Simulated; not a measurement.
input.yaml

```yaml
crystal:
  periodic: [false, false, false]
  atoms:
    - { symbol: C, position_ang: [-0.90061, 1.38578, 0.25884] }
    - { symbol: "N", position_ang: [-0.39216, 0.15294, -0.30831] }
    - { symbol: C, position_ang: [0.59544, -0.52358, 0.1941] }
    - { symbol: "N", position_ang: [1.06979, -1.63974, -0.3015] }
    - { symbol: H, position_ang: [-1.72301, 1.74931, -0.34987] }
    - { symbol: H, position_ang: [-1.26301, 1.22294, 1.274] }
    - { symbol: H, position_ang: [-0.12207, 2.1484, 0.28497] }
    - { symbol: H, position_ang: [-0.85081, -0.18413, -1.14894] }
    - { symbol: H, position_ang: [1.06036, -0.1319, 1.09477] }
    - { symbol: H, position_ang: [0.67521, -2.04836, -1.13591] }
    - { symbol: H, position_ang: [1.84297, -2.13089, 0.12858] }
total_charge: 1
basis:
  gaussian: { orbitals: "6-31G*" }
hamiltonian:
  xc: blyp
relax:
  f_tol: 0.015
  max_steps: 40
```

Launched with:

```bash
$ dft run input.yaml --threads 1 --pin off --max-ram 2048MiB --backend cpu --events-out ev --progress --plain --runs-dir out
```

Hardware: 1 thread of Intel(R) Xeon(R) Platinum 8488C (Sapphire Rapids), with other jobs on the host.

Problem. Roughly how long does this run take, and how much memory?

Solution. 10 s, with a peak of 0.16 GiB, for 5 ionic steps.
